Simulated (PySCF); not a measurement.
# [BF2]+ (SMILES F[B+]F): levels of theory compared

Wanted: a comparison of 6 runs (HF/STO-3G, HF/def2-SVP, PBE0/def2-SVP, PBE0/pcseg-1, B3LYP/6-31G*, CCSD(T)/pcseg-2) of [BF2]+. The job is set up through a Python script.

Program for the calculation: PySCF 2.14.0.

### Step 1. The structure to begin with

[BF2]+: 3 atoms, total charge +1, spin state singlet. SMILES: `F[B+]F`. The shape is that of a PBE0-D4/def2-TZVP optimisation.

Bond lengths: F1–B2 1.226 Å, B2–F3 1.226 Å. Angles: F1–B2–F3 180.0°.

### Step 2. Energy and forces at HF/STO-3G (run 1)

The input, calc.py:

```python
import pyscf.grad
from pyscf import gto, scf

mol = gto.Mole()
mol.atom = 'F 0.329710 1.140520 0.307700; B 0.000000 -0.000000 0.000000; F -0.329720 -1.140520 -0.307700'
mol.max_memory = 1860
mol.verbose = 4
mol.charge = 1
mol.basis = 'sto-3g'
mol.build()

mf = scf.RHF(mol)
mf.conv_tol = 1e-10
mf.kernel()
if not mf.converged:
    mf = mf.newton().run(mf.mo_coeff, mf.mo_occ)

e_tot = mf.e_tot
print(f'total energy: {e_tot:.8f} hartree')
grad = mf.Gradients().kernel()
mf.analyze()
```

Started as:

```console
$ OMP_NUM_THREADS=1 python calc.py
```

The program printed:

```text
PySCF version 2.14.0

[... 65 lines left out ...]
Total Energy =                        -220.272998431835617
[... 4 lines left out ...]
DFT Exchange-Correlation Energy =      -23.852437769567103
[... 6 lines left out ...]
MO #5   energy= -1.98996756838521  occ= 2
[... 4 lines left out ...]
MO #10  energy= -0.915341827812662 occ= 2
[... 4 lines left out ...]
MO #15  energy= 0.744621408514815  occ= 0
[... 22 lines left out ...]
WARN: System has nonzero charge 1; the dipole moment is origin-dependent.
Location of origin: [0. 0. 0.]

Dipole moment(X, Y, Z, Debye):  0.00001,  0.00000,  0.00000
```

Run time: 0.81 s. Hardware: 1 thread of Arm Neoverse V1, shared host; peak memory 0.12 GiB.

### Step 3. Energy and gradient at HF/def2-SVP (run 2)

The input, run.py:

```python
import pyscf.grad
from pyscf import gto

mol = gto.M(
    atom='F 0.329710 1.140520 0.307700; B 0.000000 -0.000000 0.000000; F -0.329720 -1.140520 -0.307700',
    basis='def2-svp',
    charge=1,
    max_memory=1860,
    verbose=3,
)

mf = mol.RHF()
mf.conv_tol = 1e-10
mf.kernel()
if not mf.converged:
    mf = mf.newton().run(mf.mo_coeff, mf.mo_occ)

etot = mf.e_tot
print('Final energy', etot)
grad = mf.Gradients().kernel()
mf.analyze()
```

Started as:

```console
$ OMP_NUM_THREADS=1 python run.py
```

The program printed:

```text
converged SCF energy = -223.126517955801
[... 9 lines left out ...]
MO #2   energy= -26.7070259199967  occ= 2
[... 7 lines left out ...]
MO #10  energy= -1.04578912205861  occ= 2
[... 7 lines left out ...]
MO #18  energy= 0.20795016505688   occ= 0
[... 7 lines left out ...]
MO #26  energy= 1.12637453851684   occ= 0
[... 7 lines left out ...]
MO #34  energy= 3.04020654764345   occ= 0
[... 7 lines left out ...]
MO #42  energy= 4.24113765661121   occ= 0
[... 5 lines left out ...]
WARN: System has nonzero charge 1; the dipole moment is origin-dependent.
Location of origin: [0. 0. 0.]

Dipole moment(X, Y, Z, Debye):  0.00002,  0.00001,  0.00000
```

Run time: 1.1 s. Hardware: 1 thread of Arm Neoverse V1, shared host; peak memory 0.12 GiB.

Runs 3 to 4 aren't shown in full; the table further down has their settings and results.

### Step 4. Energy and forces at B3LYP/6-31G(d) (Cartesian functions) (run 5)

The input, start.xyz:

```xyz
3

F      0.329710     1.140520     0.307700
B      0.000000     0.000000     0.000000
F     -0.329720    -1.140520    -0.307700
```

The input, input.py:

```python
import pyscf.grad
from pyscf import gto, dft

molecule = gto.Mole()
molecule.atom = 'start.xyz'
molecule.verbose = 4
molecule.spin = 0
molecule.charge = 1
molecule.basis = '6-31g*'
molecule.max_memory = 1860
molecule.cart = True
molecule.build()

mf = dft.RKS(molecule, xc='b3lyp')
mf.grids.level = 5
mf.conv_tol = 1e-10
mf.kernel()
if not mf.converged:
    mf = mf.newton().run(mf.mo_coeff, mf.mo_occ)

e_final = mf.e_tot
print('Final energy', e_final)
grad = mf.Gradients().kernel()
dip = mf.dip_moment()
pop, q = mf.mulliken_pop()
```

Started as:

```console
$ OMP_NUM_THREADS=1 python input.py
```

The program printed:

```text
PySCF version 2.14.0

[... 66 lines left out ...]
converged SCF energy = -224.250011672448
Final energy -224.2500116724483
[... 11 lines left out ...]
WARN: System has nonzero charge 1; the dipole moment is origin-dependent.
[... 2 lines left out ...]
Dipole moment(X, Y, Z, Debye):  0.00000, -0.00002, -0.00001
[... 49 lines left out ...]
charge of    2F =      0.06875
```

It took 4.5 s on 1 thread of Arm Neoverse V1, shared host; peak memory 0.47 GiB.

### Step 5. A single-point energy at CCSD(T)/pcseg-2 (run 6)

The input, input.py:

```python
from pyscf import gto, scf, cc

mol = gto.M(
    atom='''
F      0.623062     2.155270     0.581469
B      0.000000     0.000000     0.000000
F     -0.623080    -2.155270    -0.581469
''',
    max_memory=1860,
    unit='bohr',
    spin=0,
    basis='pcseg-2',
    verbose=3,
    charge=1,
)

mf = scf.RHF(mol)
mf.conv_tol = 1e-10
mf.kernel()
if not mf.converged:
    mf = mf.newton().run(mf.mo_coeff, mf.mo_occ)

mycc = cc.CCSD(mf, frozen=3)
mycc.kernel()
e_t = mycc.ccsd_t()
e_final = mycc.e_tot + e_t
print('E = %.10f Eh' % e_final)
mf.analyze()
```

Started as:

```console
$ OMP_NUM_THREADS=1 python input.py
```

The program printed:

```text
converged SCF energy = -223.402561494342
[... 13 lines left out ...]
MO #10  energy= -1.03906937903941  occ= 2
[... 15 lines left out ...]
MO #26  energy= 0.511348072245714  occ= 0
[... 15 lines left out ...]
MO #42  energy= 2.07726219582397   occ= 0
[... 15 lines left out ...]
MO #58  energy= 3.38542739136437   occ= 0
[... 15 lines left out ...]
MO #74  energy= 5.16808588739949   occ= 0
[... 15 lines left out ...]
MO #90  energy= 10.0114121043881   occ= 0
[... 5 lines left out ...]
WARN: System has nonzero charge 1; the dipole moment is origin-dependent.
Location of origin: [0. 0. 0.]

Dipole moment(X, Y, Z, Debye):  0.00001,  0.00001,  0.00000
```

Wall time 23 s (1 thread of Arm Neoverse V1, shared host); peak memory 0.46 GiB.

### Step 6. Overview of the runs

| run | level | integration grid | Cartesian functions | energy (Eh) | HOMO energy (eV) | LUMO energy (eV) | HOMO–LUMO gap (eV) | wall time |
| --- | --- | --- | --- | --- | --- | --- | --- | --- |
| 1 | HF/STO-3G | – | no | -220.272998 | -24.91 | -1.71 | 23.19 | 0.81 s |
| 2 | HF/def2-SVP | – | no | -223.126518 | -28.46 | -4.73 | 23.73 | 1.1 s |
| 3 | PBE0/def2-SVP | 5 | no | -223.851562 | -22.78 | -8.32 | 14.46 | 4.2 s |
| 4 | PBE0/pcseg-1 | 5 | no | -223.971915 | -22.91 | -8.50 | 14.41 | 4.5 s |
| 5 | B3LYP/6-31G* (Cartesian functions) | 5 | yes | -224.250012 | -22.16 | -8.50 | 13.66 | 4.5 s |
| 6 | CCSD(T)/pcseg-2 | – | no | -223.969170 | -28.27 | -5.03 | 23.24 | 23 s |

### Step 7. Summary of results

| quantity | value |
| --- | --- |
| run 6: total energy | -223.96917 Eh |
| run 6: HOMO energy (Hartree–Fock orbitals) | -28.27 eV |
| run 6: LUMO energy (Hartree–Fock orbitals) | -5.03 eV |
| run 6: HOMO–LUMO gap (Hartree–Fock orbitals) | 23.24 eV |
| run 6: correlation energy (3 core orbitals frozen) | -566.6 mEh |
| run 6: (T) correction | -16.76 mEh |
| run 6: T1 diagnostic | 0.016 |

What this shows: Over runs 1, 2, 3, 4, 5 the HOMO–LUMO gap runs from 13.66 eV (B3LYP/6-31G*) to 23.73 eV (HF/def2-SVP). The two ends differ in method and basis. Totals of different functionals can't be ranked against each other. In run 1 the basis is minimal, so the values are rough. All runs together took 38 s, the longest 23 s.
